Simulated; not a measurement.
## How the smallest direct gap on the k points sampled of zinc-blende CdS (metastable phase) moves with the method

No measured value is used here.

| level (code) | value (eV) | cell (Å³/atom) |
|---|---|---|
| LDA | [?] | 24.62 |
| PBE | [?] | 24.62 |
| PBEsol-D3(BJ) | 1.07 | 24.00 |
| r²SCAN | 1.61 | 24.62 |
| r²SCAN+SOC | 1.60 | 24.62 |
| r²SCAN-D4 | 1.57 | 25.10 |
| r²SCAN+rVV10 | [?] | 25.03 |
| B3LYP (VWN-RPA form) | 2.42 | 24.62 |
| HSE06 | 2.18 | 24.62 |
| PBE0 | 2.82 | 24.62 |
| r²SCANh | 2.19 | 24.62 |
| Hartree–Fock | [?] | 24.62 |

Task: Complete the blanks.

Result: 
- LDA, value (eV): 0.88
- PBE, value (eV): 1.16
- r²SCAN+rVV10, value (eV): 1.52
- Hartree–Fock, value (eV): 8.51

Computed values are for a static lattice. Levels without +SOC have no spin–orbit coupling; where heavier elements are present it shifts gaps, mostly down, and can invert bands.  Values are at the measured cell; PBEsol-D3(BJ) at the level's own equilibrium cell; r²SCAN-D4 at the level's own relaxed cell; r²SCAN+rVV10 at the level's own relaxed cell. Cutoffs and k meshes differ between the levels. The program's density-functional and Hartree–Fock values are scalar-relativistic unless marked +SOC, with PAW data made under PBE.
